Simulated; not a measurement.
Breaking the C3–H7 bond in C3H6 (SMILES C=CC) (multiplicity 1 held, fragments rigid). Energies count from the point at 1.094 Å.
Geometry at that point (charge 0, multiplicity 1):
```xyz
9

C      1.246     0.071    -0.349
C      0.180    -0.146     0.412
C     -1.239     0.052    -0.016
H      1.150     0.419    -1.372
H      2.250    -0.092     0.020
H      0.327    -0.495     1.431
H     -1.743     0.782     0.624
H     -1.300     0.403    -1.047
H     -1.806    -0.880     0.064
```

R- and RO- levels are restricted; in cc, def2 and unpolarised 6-31G sets they are followed outwards from rest. Unrestricted levels (U-) break spin symmetry where that is lower. Levels need not reach the same state.

Frozen-core correlation.

Codes used: the program. Values without a source in brackets are computed.

### Question
One of these levels gives 91.58 kcal/mol for the energy at R = 3.501 Å. Which?
A) R-MP2/cc-pVDZ
B) U-MP2/cc-pVDZ
C) R-CCSD(T)/cc-pVDZ
D) R-HF/cc-pVDZ

### Answer
C, R-CCSD(T)/cc-pVDZ. The others give 179.64 (R-HF/cc-pVDZ), 141.97 (R-MP2/cc-pVDZ), 109.93 (U-MP2/cc-pVDZ). This far out, R-CCSD(T) has fallen too low, below U-CCSD(T)/cc-pVDZ, because the perturbative triples overshoot on a closed-shell reference: its 91.58 kcal/mol reflects a failure of the method and is not the bond's true energy.

Doubts at one or more of the structures used: a restricted determinant that unrestricted orbitals would lower (R-HF/cc-pVDZ, R-MP2/cc-pVDZ, R-CCSD(T)/cc-pVDZ); a spin-contaminated determinant (U-MP2/cc-pVDZ); other coupled-cluster roots lie near (R-CCSD(T)/cc-pVDZ); T1 above 0.05 (R-CCSD(T)/cc-pVDZ).
